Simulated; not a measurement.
**Si₂NH₉ (built from SMILES N[SiH3].[SiH4]): search for a transition state**

Wanted: the transition state of a four-centre ligand exchange (form Si1–Si7, N2–H6 and break Si1–N2, H6–Si7). The guess is relaxed with those distances held, a saddle search follows, and vibrations and two downhill relaxations check it.

The runs use an electronic-structure code, Gaussian basis; PBE0-D4, def2-SVP first, then def2-TZVP.

152 further runs of the same task are left out: 152 set aside as unsound or not needed.

### 1 The system as given

The guess: 12 atoms, charge 0, spin multiplicity 1.

Atoms are counted from 1 here; the program's logs count them from 0.

Bond lengths: Si1–N2 1.891 Å, Si1–H3 1.455 Å, Si1–H4 1.509 Å, Si1–H5 1.455 Å, N2–H6 1.190 Å, N2–H8 1.015 Å, N2–H9 1.015 Å, Si7–H10 1.477 Å, Si7–H11 1.481 Å, Si7–H12 1.469 Å. Angles: N2–Si1–H3 111.9°, N2–Si1–H4 93.4°, N2–Si1–H5 113.0°, H3–Si1–H4 98.6°, H3–Si1–H5 130.5°, H4–Si1–H5 98.5°, Si1–N2–H6 85.0°, Si1–N2–H8 115.0°, Si1–N2–H9 115.1°, H6–N2–H8 116.3°, H6–N2–H9 116.7°, H8–N2–H9 107.6°, H10–Si7–H11 102.9°, H10–Si7–H12 104.1°, H11–Si7–H12 103.1°.

As a file:

```mol
H9NSi2
  3D, bonds by distance, orders not assigned

 12 10  0  0  0  0  0  0  0  0999 V2000
   -1.1503    0.3168    0.4612 Si  0  0
   -0.0289   -1.0694    1.0900 N   0  0
   -1.8943   -0.0830   -0.7238 H   0  0
   -2.2133    0.0474    1.4974 H   0  0
   -0.7341    1.6343    0.9166 H   0  0
    0.7065   -0.7297    0.2180 H   0  0
    1.0650    0.5531   -1.2965 Si  0  0
    0.3122   -0.9491    2.0384 H   0  0
   -0.4179   -2.0045    1.0195 H   0  0
    2.2308    1.3118   -0.7996 H   0  0
    1.6860   -0.4844   -2.1512 H   0  0
    0.4384    1.4569   -2.2701 H   0  0
  1  2  8  0
  1  3  8  0
  1  4  8  0
  1  5  8  0
  2  6  8  0
  2  8  8  0
  2  9  8  0
  7 10  8  0
  7 11  8  0
  7 12  8  0
M  END
```

Distances that are to change: Si1–Si7 2.84 Å, N2–H6 1.19 Å, Si1–N2 1.89 Å, H6–Si7 2.02 Å.

### 2 Relaxing the guess with the reacting distances held

File hold/in.yaml:

```yaml
crystal:
  periodic: [false, false, false]
  atoms:
    - {symbol: Si, position_ang: [-1.150300, 0.316800, 0.461200]}
    - {symbol: N, position_ang: [-0.028900, -1.069400, 1.090000]}
    - {symbol: H, position_ang: [-1.894300, -0.083000, -0.723800]}
    - {symbol: H, position_ang: [-2.213300, 0.047400, 1.497400]}
    - {symbol: H, position_ang: [-0.734100, 1.634300, 0.916600]}
    - {symbol: H, position_ang: [0.706500, -0.729700, 0.218000]}
    - {symbol: Si, position_ang: [1.065000, 0.553100, -1.296500]}
    - {symbol: H, position_ang: [0.312200, -0.949100, 2.038400]}
    - {symbol: H, position_ang: [-0.417900, -2.004500, 1.019500]}
    - {symbol: H, position_ang: [2.230800, 1.311800, -0.799600]}
    - {symbol: H, position_ang: [1.686000, -0.484400, -2.151200]}
    - {symbol: H, position_ang: [0.438400, 1.456900, -2.270100]}
basis:
  gaussian: {orbitals: def2-SVP}
hamiltonian: {xc: pbe0, dispersion: d4}
relax: {f_tol: 0.04, max_steps: 150, escape_saddle: false, constraints: [{distance: [0, 6]}, {distance: [1, 5]}, {distance: [0, 1]}, {distance: [5, 6]}]}
```

Started as:

```console
dft run in.yaml --threads 4 --pin off --events-out ev --progress --plain --max-ram 9574MiB
```

Further steps of the session: Force constants to start from; Saddle search in the small basis; Saddle search in triple zeta; Checking the order of the point; Relaxing after a step of 0.30 Å one way along the mode; Relaxing after a step of 0.30 Å the other way along the mode.

Q: Predict the outcome of this session. Wanted: imaginary mode; barrier from the start side; barrier from the end side; energy of the step; pairs that change; zero-point energy at the saddle.

As calculated:

| quantity | value |
| --- | --- |
| imaginary mode | 341i cm⁻¹ |
| barrier from the start side | 183.9 kJ/mol |
| barrier from the end side | 166.9 kJ/mol |
| energy of the step | +17.0 kJ/mol |
| pairs that change | Si1–Si7 formed, N2–H6 formed, Si1–N2 broken, H6–Si7 broken |
| zero-point energy at the saddle | 2.264 eV |

What this shows: One imaginary mode, 341i cm⁻¹, makes this a first-order saddle. The two relaxations end on the structures that were planned. At PBE0-D4/def2-TZVP the electronic barrier is 183.9 kJ/mol, about 74 kT at 298 K, and the step runs 17.0 kJ/mol uphill. A step off the saddle overshot and began above it in energy, so the link to its end is likely but not proven. The ends are the nearest minima, not always the lowest complexes.

Cost: 160 of the runs behind this (inputs of 4 to 12 atoms) took 0.1 s to 2.8 min of wall time each (median 1.5 s), on 4 threads of Arm Neoverse V2. For example: PBE0-D4/def2-SVP (5 runs, 12 atoms), 0.65 to 46 s each; PBE0-D4/def2-TZVP relaxation (4 runs, 4 to 8 atoms), 0.75 to 11 s each; PBE0-D4/def2-TZVP vibrational analysis (7 runs, 4 to 12 atoms), 2.2 to 85 s each; PBE0-D4/def2-TZVP (2 runs, 12 atoms), 41 s to 2.8 min each. This isn't a like-for-like benchmark. The hosts were shared with other jobs. The program was a development build.
